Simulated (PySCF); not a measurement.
Choosing a molecule for a target property.

Species are written as SMILES; each is one conformer at its optimised geometry, gas phase (atoms past krypton carry core potentials, spin–orbit coupling is left out); the electronic structure was computed with PySCF and density fitting.

Dipoles, sizes and rotational constants follow the conformer. The torsions of the flexible species, by atom-mapped SMILES:
- `[CH:1]#[C:2][C@H:3]([CH3:4])[C:5]([F:6])=[C:7]([F:8])[F:9]`: C2–C3–C5–F6 -132°

Question: Wanted: lowest singlet excitation between 6.7 eV and 9 eV (TDDFT B3LYP/def2-SVPD) and HOMO–LUMO gap above 8 eV (B3LYP/def2-SVPD), at PBE0-D3(BJ)/def2-SVP geometries. Which candidate meets both?
A. `C=[CH][Sn]([I])([CH]=C)[CH]=C` (C6H9ISn)
B. `F[BH-]1[NH2+][BH2-][NH2+]1` (B2FH7N2)
C. `C` (CH4)
D. `C[N+]#[C-]->[Al]([F])([F])[F]` (C2H3AlF3N)
E. `C#C[C@H](C)C(F)=C(F)F` (C6H5F3)

Answer: D. Computed values:
```
                                  species  lowest singlet excitation  HOMO–LUMO gap
  C=[CH][Sn]([I])([CH]=C)[CH]=C (C6H9ISn)                    4.97 eV        5.97 eV
           C#C[C@H](C)C(F)=C(F)F (C6H5F3)                    6.34 eV        7.03 eV
     F[BH-]1[NH2+][BH2-][NH2+]1 (B2FH7N2)                    6.96 eV        7.85 eV
C[N+]#[C-]->[Al]([F])([F])[F] (C2H3AlF3N)                    7.16 eV        8.07 eV
                                  C (CH4)                   10.26 eV       11.35 eV
```

Question: Wanted: static isotropic polarisability below 50 au (B3LYP/def2-SVPD) and HOMO energy above -10.3 eV (B3LYP/def2-SVPD), at PBE0-D3(BJ)/def2-SVP geometries. Which candidate meets both?
A. `C[N+]#[C-]->[Al]([F])([F])[F]` (C2H3AlF3N)
B. `FC(F)=C([C@@H](C)C#C)F` (C6H5F3)
C. `C` (CH4)
D. `F[BH-]1[NH2+][BH2-][NH2+]1` (B2FH7N2)

Answer: D. Computed values:
```
                                  species  static isotropic polarisability  HOMO energy
                                  C (CH4)                          16.9 au    -10.72 eV
     F[BH-]1[NH2+][BH2-][NH2+]1 (B2FH7N2)                          48.0 au     -7.91 eV
C[N+]#[C-]->[Al]([F])([F])[F] (C2H3AlF3N)                          51.7 au     -9.96 eV
          FC(F)=C([C@@H](C)C#C)F (C6H5F3)                          72.3 au     -7.12 eV
```

Timing: 5 timed runs behind this (TDDFT B3LYP/def2-SVPD; inputs of 5 to 17 atoms) took 2.9 s to 3.6 min of wall time each (median 36 s), on one thread of various AMD EPYC, Arm Neoverse and Intel Xeon processors (where recorded). Some hosts were shared, so the times are rough.
